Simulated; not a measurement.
Worked example: BH(CH3)Cl + C3H8S → BH(CH3)(SH) + C3H7Cl

Species: BH(CH3)Cl, singlet; C3H8S `CC(C)S`, singlet; BH(CH3)(SH), singlet; C3H7Cl (2-chloropropane) `CC(C)Cl`, singlet. The partners trade Cl for SH: B–Cl and C–SH bonds give way to B–SH and C–Cl.

Shapes, held fixed at every level: PBE0-D4/def2-TZVP. Flexible molecules stand in one conformer, not always the lowest. Programs: an electronic-structure code. The zero-point and thermal change to 298 K, harmonic and unscaled (PBE0-D4/def2-TZVP), is +1.4 kJ/mol.

At CCSD(T)/CBS estimate; 1 Eh = 2625.50 kJ/mol:

| species | energy (Eh) |
| --- | --- |
| BH(CH3)Cl | -525.071104 |
| C3H8S | -516.754828 |
| BH(CH3)(SH) | -463.660898 |
| C3H7Cl | -578.162311 |

Q: Work out ΔH(298 K) of the reaction at this level.

A: 
1. Products less reactants: (-463.660898) + (-578.162311) − [(-525.071104) + (-516.754828)] = 0.002723 Eh = +7.1 kJ/mol.
2. With the thermal change: +7.1 + (+1.4) = +8.5 kJ/mol.

Other levels give +4.8 (r2SCAN-D4/def2-TZVPP) to +12.4 kJ/mol (CCSD(T)/def2-SVP). No measured value is set beside it here. The CBS estimate extrapolates MP2 from def2-TZVPP and def2-QZVPP and adds CCSD(T) − MP2 in the triple-zeta set, cores frozen.

Time and hardware: 28 of the runs behind this (inputs of 7 to 12 atoms) needed 1.1 s to 3.4 min of wall time each (median 3.7 s), on 2 to 4 threads of Arm Neoverse V1 (where recorded). Some hosts were shared with other jobs. The program was a development build.
